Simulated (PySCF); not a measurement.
Molecule: `C(NCC#C)C`, C₅H₉N.

Geometry:
```tsv
atom	x (Å)	y (Å)	z (Å)
C1	3.417	0.640	-0.796
C2	2.398	0.067	-0.480
C3	1.171	-0.606	-0.067
N4	0.008	0.241	-0.201
C5	-1.210	-0.370	0.278
C6	-2.388	0.573	0.140
H7	4.320	1.143	-1.086
H8	1.320	-0.996	0.967
H9	1.029	-1.502	-0.699
H10	0.172	1.126	0.275
H11	-1.392	-1.280	-0.321
H12	-1.131	-0.720	1.334
H13	-2.246	1.477	0.754
H14	-2.505	0.893	-0.906
H15	-3.321	0.093	0.468
```

Geometry PBE0-D3(BJ)/def2-SVP throughout; GIAO in PySCF 2.14, gas phase, one conformer, non-relativistic; equivalent atoms averaged; functional PBE0.

Q: How do the shifts δ (against TMS, NH3 at the same level) depend on the basis set? (a selection of nuclei; ppm; last column core-seconds on 1 thread of an Arm Neoverse V1, shared host)

A: 
```csv
basis set,functions,C1,C2,C5,C6,N4,H7,H8/H9,H11/H12,H10,core-s
STO-3G,39,66.7,61.9,42.8,19.8,11.7,2.44,1.83,1.28,-1.00,3.2
6-31G,72,69.9,78.5,44.3,17.3,44.1,2.10,3.31,2.49,-0.44,6.2
6-31G*,102,67.2,74.3,44.0,16.6,42.2,1.77,3.18,2.41,-0.34,8.7
def2-SVP,129,70.2,79.4,44.8,16.2,50.8,1.70,3.08,2.19,-0.64,11
pcSseg-1,147,76.3,85.7,47.1,17.5,60.1,2.01,3.29,2.36,-0.48,12
"6-311+G(2d,p)",216,73.7,85.9,46.5,16.5,60.5,1.89,3.43,2.52,-0.15,24
def2-TZVP,240,73.4,86.0,47.9,17.2,62.3,1.88,3.41,2.50,-0.20,29
```

Q: Which nucleus among those listed moves most, in ppm?

A: N4 (amine nitrogen): from 11.7 ppm with STO-3G to 62.3 ppm with def2-TZVP. The smallest spread is 0.74 ppm, at H7. Proton shifts span only some 12 ppm, so a few tenths of a ppm matter as much there as several ppm in carbon.

Q: Taking the largest basis, def2-TZVP (240 functions), as the yardstick, rank the others by their worst heavy-atom deviation.

A: 6-311+G(2d,p) 1.9 ppm (216 functions), pcSseg-1 2.9 ppm (147 functions), def2-SVP 11.5 ppm (129 functions), 6-31G 18.2 ppm (72 functions), 6-31G* 20.1 ppm (102 functions), STO-3G 50.6 ppm (39 functions).

A small basis that lands close on one nucleus may do so by chance; judge by the trend and by all nuclei.
